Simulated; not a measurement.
Reaction: C2H4F2O (2,2-difluoroethanol, SMILES C(F)(F)CO) → CH3O (SMILES [CH2]O, doublet) + CHF2 (SMILES F[CH]F, doublet) (the C-C bond breaks)
Each species at its own B3LYP-D3(BJ)/def2-TZVP minimum, one conformer.

Wanted: bond dissociation energy (electronic), in kcal/mol. UHF or UKS for unpaired electrons; spin-orbit terms are left out. CBS(X,Y): correlation extrapolated as X^-3, Hartree-Fock from the larger set. A bracket is a step between two methods taken in the basis named. The functionals are non-relativistic, so their misses hold any scalar relativity. '+ core + X2C': CCSD(T) terms for core correlation (cc-pwCVTZ) and scalar relativity (cc-pVTZ-DK).

CCSD(T)/CBS(cc-pVTZ,cc-pVQZ) + [CCSDT(Q) - CCSD(T)]/cc-pVDZ + core + X2C gives 95.9 kcal/mol.

How far off this value is PBE/def2-TZVPD, in which direction, and which of these levels come nearer: PBE0/def2-TZVPD, wB97M-V/def2-TZVPD, CCSD(T)/CBS(cc-pVTZ,cc-pVQZ) + core + X2C?

PBE gives 87.5 kcal/mol, 8.4 kcal/mol below it. Differences of the others: PBE0/def2-TZVPD -7.1; wB97M-V/def2-TZVPD -1.5; CCSD(T)/CBS(cc-pVTZ,cc-pVQZ) + core + X2C 0.1 kcal/mol. Nearer than PBE: PBE0/def2-TZVPD, wB97M-V/def2-TZVPD, CCSD(T)/CBS(cc-pVTZ,cc-pVQZ) + core + X2C.
